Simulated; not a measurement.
**CS⁺, quartet: stretch scan**

Starting geometry (PBE0/def2-TZVP stationary point for this spin):

```yaml
atoms:
  - { symbol: C, position_ang: [0.0000, 0.0000, 0.0000] }
  - { symbol: S, position_ang: [0.0000, 0.0000, 1.6537] }
```

From there S2 moves along the line of the two atoms named below, all else staying in place; atoms are numbered as listed. Energies are in kcal/mol, counted from the starting geometry at the same level.

Basis 6-31G. Correlated methods freeze the noble-gas cores. Prefix R: restricted or restricted open-shell reference; prefix U: unrestricted.

Unrestricted rows (U) aren't spin-pure: their determinants' ⟨S²⟩ exceeds S(S+1) by up to 0.99, so they mix in states of higher spin, at the starting point too. Coupled cluster chose its determinant by a search with trial CCSD, here up to 0.33 eV above the lowest Hartree–Fock solution of its kind, and MP2 stands on that determinant too. For open shells CISD and CISDTQ are restricted-active-space CI with the open shells as a complete middle space. The determinant at some points fills πx and πy unequally, so it is a mixture of Σ and Δ, which weighs on every level built on one determinant. A value is left out where its run failed or describes another state than the reference as far as symmetry and spin tell, or, spin-broken singlets apart, can't be checked. The reference follows the lowest state, whose symmetry changes from Σ⁺ or Δ to Π between 2.012 and 2.275.

Full CI is exact within this basis and frozen core; it isn't the basis-set limit. The frozen core follows each run's orbitals, which can shift R against U totals by a few meV.

| distance C1-S2 (Å) | full CI | unpaired electrons (full CI) | error UMP2 | error UCCSD | error UCCSD(T) | error UCCSDT | error CISDTQ | error UCCSDT(Q) |
| --- | --- | --- | --- | --- | --- | --- | --- | --- |
| 1.341 | 108.5 | 3.52 | -4.4 | -2.2* | -1.9* | -0.3* | -0.1 | 0.2* |
| 1.482 | 33.7 | 3.60 | -2.2 | -1.3 | -1.2 | -0.2* | 0.0 | 0.1* |
| 1.654 | 0.0 | 3.68 | 0.0 | 0.0* | 0.0* | 0.0* | 0.0 | 0.0* |
| 1.833 | -4.2 | 3.75 | 0.8 | 2.9* | 2.0* | 0.4* | 0.0 | 0.0* |
| 2.012 | 3.3 | 3.80 | 2.9 | 3.0* | 3.4* | 0.7* | 0.1 | -0.4* |
| 2.275 | 7.5 | 3.18 | -8.2 | -8.1 | -4.1 | -0.3 | -0.1 | 0.4 |
| 2.693 | 12.1 | 3.39 | -5.6 | -7.3* | -3.7* | -0.3* | 0.0 | 0.4* |
| 3.083 | 20.7 | 3.75 | -5.2 | -6.8* | -3.5* | -0.4* | 0.0 | 0.3* |
| 3.608 | 29.7 | 4.40 | -4.6 | -6.4* | -3.8* | -0.4* | 0.1 | 0.2* |
| 4.382 | 35.2 | 4.93 | -4.7 | -6.8* | -4.4* | 0.1* | – | 0.9* |
| 5.758 | 36.8 | 5.02 | – | – | – | – | 0.1 | – |

An asterisk marks runs whose energy the program itself flagged as in doubt.

Unpaired electrons are Σ n²(2−n)² over natural occupations. Errors are those of relative energies. In total energy the starting point itself misses full CI by: UMP2 33.4, UCCSD 10.7, UCCSD(T) 5.1, UCCSDT 0.3, CISDTQ 0.2, UCCSDT(Q) -0.5 kcal/mol.

Spread of the error over the points with a reference, to 5.758 Å (largest less smallest): CISDTQ 0.1 (10 of 11 points), UCCSDT 1.1 (10 of 11 points), UCCSDT(Q) 1.3 (10 of 11 points), UCCSD(T) 7.8 (10 of 11 points), UMP2 11.0 (10 of 11 points), UCCSD 11.1 (10 of 11 points) kcal/mol.

Going outwards, the relative energy of UCCSD first misses by more than 1.0 kcal/mol at 1.833 Å.

Time and hardware: 255 timed runs behind this (inputs of 2 atoms; 2 unconverged or failed) lasted 0.15 s to 4.3 min of wall time each (median 2.2 s), on one thread of Arm Neoverse V2. Of these: PBE0/6-31G (11 runs), 0.39 to 9 s each; PBE/6-31G (11 runs), 1.4 to 7.5 s each; CCSD(T)/6-31G (22 runs), 0.66 to 9.5 s each; CCSDT(Q)/6-31G (21 runs), 2.9 to 17 s each; CCSDTQ/6-31G (21 runs), 25 s to 2 min each. Launch command: `dft run in.yaml --threads 1 --pin off --events-out ev --progress --plain --max-ram 2393MiB`. Each time covers all that its run computed. The hosts were shared with other jobs. The program was a development build.
